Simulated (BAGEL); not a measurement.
# H3N2 (hydrazinyl radical) at CASCI(6 orbitals)/def2-SVP (density fitting with qzvpp-jkfit, Cartesian functions, 2 roots)

Aim: the vertical doublet–quartet gap of H3N2 (hydrazinyl radical) at CASCI(6 orbitals)/def2-SVP (density fitting with qzvpp-jkfit, Cartesian functions, 2 roots), from 2 runs. 

The calculation is run with BAGEL 1.2.2.

## (1) The structure to begin with

H3N2 has 5 atoms, charge 0, and is taken as a doublet. As SMILES, `[NH]N`. The shape is that of a GFN2-xTB optimisation.

Bond lengths: N1–N2 1.335 Å, N1–H3 1.020 Å, N2–H4 1.011 Å, N2–H5 1.017 Å. Angles: N1–N2–H4 112.8°, N1–N2–H5 121.7°, N2–N1–H3 109.8°, H4–N2–H5 116.1°.

## (2) A single-point energy at CASCI(6 orbitals)/def2-SVP (density fitting with qzvpp-jkfit, Cartesian functions, 2 roots)

The input, input.json:

```json
{ "bagel" : [

{
  "title" : "molecule",
  "basis" : "svp",
  "df_basis" : "qzvpp-jkfit",
  "angstrom" : true,
  "cartesian" : true,
  "geometry" : [
    { "atom" : "N", "xyz" : [      -0.174970,      -0.805480,       0.447260 ] },
    { "atom" : "N", "xyz" : [      -0.126270,       0.251970,      -0.365880 ] },
    { "atom" : "H", "xyz" : [       0.751750,      -0.989150,       0.831090 ] },
    { "atom" : "H", "xyz" : [      -1.043070,       0.577800,      -0.638700 ] },
    { "atom" : "H", "xyz" : [       0.592550,       0.964850,      -0.273770 ] }
  ]
},

{
  "title" : "hf",
  "charge" : 1
},

{
  "title" : "fci",
  "nstate" : 2,
  "ncore" : 6,
  "nspin" : 1,
  "norb" : 6
}

]}
```

Run with:

```
$ BAGEL_NUM_THREADS=1 BAGEL input.json > input.out
```

The program printed:

```text
* using 1 threads per process

  ===============================================================
  ===============================================================

  Cartesian basis functions are used
  *** Geometry ***

  { "atom" : "N", "xyz" : [     -0.330645,     -1.522137,      0.845199 ] },
  { "atom" : "N", "xyz" : [     -0.238616,      0.476154,     -0.691413 ] },
  { "atom" : "H", "xyz" : [      1.420602,     -1.869223,      1.570532 ] },
  { "atom" : "H", "xyz" : [     -1.971117,      1.091884,     -1.206968 ] },
  { "atom" : "H", "xyz" : [      1.119757,      1.823302,     -0.517350 ] },

  Number of auxiliary basis functions:      246

  Since a DF basis is specified, we compute 2- and 3-index integrals:
    o Being stored without compression. Storage requirement is 0.004 GB

  Number of basis functions:       45
  Number of electrons      :       17

[... 15 lines left out ...]
    * SCF iteration converged.
[... 1 line left out ...]
    * Permanent dipole moment:
[... 22 lines left out ...]
 Space is made up of 4 determinants.
  o forming links

     guess   0:   closed 11....               open ..1...
     guess   1:   closed 11....               open ...1..

  === FCI iteration ===

      0  0      -110.43383139     4.36e-03      0.00
      0  1      -110.27029467     9.37e-03      0.00

[... 52 lines of this table left out ...]
     18  1 *    -110.31842599     3.39e-11      0.00

     * ci vector, state   0, <S^2> = 0.7500
       22a...     0.9810173809
       a22...     0.1284672681
       2a2...     0.0708732212
       2aa..b     0.0618130305
       2ba..a    -0.0587166668

     * ci vector, state   1, <S^2> = 0.7500
       22.a..    -0.9396329577
       .22a..     0.1842519945
       22..a.     0.1446318160
       a2ba..     0.0987942965
       2.2a..     0.0946266699
       ba2a..     0.0777059724
       ab2a..     0.0772500932
       b2aa..     0.0720071260
       a2b.a.    -0.0617825203
       2a2...    -0.0533415970
       2aba..     0.0528574649

    * METHOD: FCI                                  0.01

  ===============================================================
```

It took 0.4 s on 1 thread of Intel Xeon 6975P-C (Granite Rapids), shared host; peak memory 0.08 GiB.

## (3) The quartet

The input, input.json:

```json
{ "bagel": [

{
  "title": "molecule",
  "basis": "svp",
  "df_basis": "qzvpp-jkfit",
  "angstrom": true,
  "cartesian": true,
  "geometry": [
    { "atom": "N", "xyz": [      -0.174970,      -0.805480,       0.447260 ] },
    { "atom": "N", "xyz": [      -0.126270,       0.251970,      -0.365880 ] },
    { "atom": "H", "xyz": [       0.751750,      -0.989150,       0.831090 ] },
    { "atom": "H", "xyz": [      -1.043070,       0.577800,      -0.638700 ] },
    { "atom": "H", "xyz": [       0.592550,       0.964850,      -0.273770 ] }
  ]
},

{ "title": "hf", "charge": 1 },

{ "title": "fci", "nstate": 2, "ncore": 6, "nspin": 3, "norb": 6 }

]}
```

Run with:

```
$ BAGEL_NUM_THREADS=1 BAGEL input.json > input.out
```

The program printed:

```text
* using 1 threads per process

  ===============================================================
  ===============================================================

  Cartesian basis functions are used
  *** Geometry ***

  { "atom" : "N", "xyz" : [     -0.330645,     -1.522137,      0.845199 ] },
  { "atom" : "N", "xyz" : [     -0.238616,      0.476154,     -0.691413 ] },
  { "atom" : "H", "xyz" : [      1.420602,     -1.869223,      1.570532 ] },
  { "atom" : "H", "xyz" : [     -1.971117,      1.091884,     -1.206968 ] },
  { "atom" : "H", "xyz" : [      1.119757,      1.823302,     -0.517350 ] },

  Number of auxiliary basis functions:      246

  Since a DF basis is specified, we compute 2- and 3-index integrals:
    o Being stored without compression. Storage requirement is 0.004 GB

  Number of basis functions:       45
  Number of electrons      :       17

[... 15 lines left out ...]
    * SCF iteration converged.
[... 1 line left out ...]
    * Permanent dipole moment:
[... 22 lines left out ...]
 Space is made up of 4 determinants.
  o forming links

     guess   0:   closed 1.....               open .111..
     guess   1:   closed .1....               open 1.11..

  === FCI iteration ===

      0  0      -110.18162659     6.20e-03      0.00
      0  1      -110.16138480     5.77e-03      0.00

[... 40 lines of this table left out ...]
     14  1 *    -110.17674540     1.94e-11      0.00

     * ci vector, state   0, <S^2> = 3.7500
       2aaa..     0.9617461625
       aa2a..     0.1660471102
       a2a.a.    -0.1381306638
       aa2.a.    -0.0995626504
       a2aa..     0.0832303950
       2aa.a.    -0.0727859945
       aa2..a     0.0511888150
       a2a..a     0.0501617831

     * ci vector, state   1, <S^2> = 3.7500
       a2aa..     0.9171059227
       2aa.a.    -0.2848614651
       a2a.a.    -0.2122045631
       2aaa..    -0.1097699138
       aa2a..    -0.0933765008
       aa2.a.     0.0641700098
       2aa..a     0.0626719169

    * METHOD: FCI                                  0.01

  ===============================================================
```

It took 0.4 s on 1 thread of Intel Xeon 6975P-C (Granite Rapids), shared host; peak memory 0.08 GiB.

## (4) Outcome

At CASCI(6 orbitals)/def2-SVP (density fitting with qzvpp-jkfit, Cartesian functions, 2 roots), 6 inactive orbitals:

| quantity | value |
| --- | --- |
| doublet: energy of the lowest of 2 roots | -110.44822 Eh |
| doublet: lowest excitation energy | 3.53 eV |
| quartet: energy of the lowest of 2 roots | -110.19600 Eh |
| quartet: lowest excitation energy | 0.52 eV |
| vertical energy of the quartet above the doublet | 6.863 eV |

In words: At this shape the quartet lies 6.86 eV (662 kJ/mol) above the doublet.
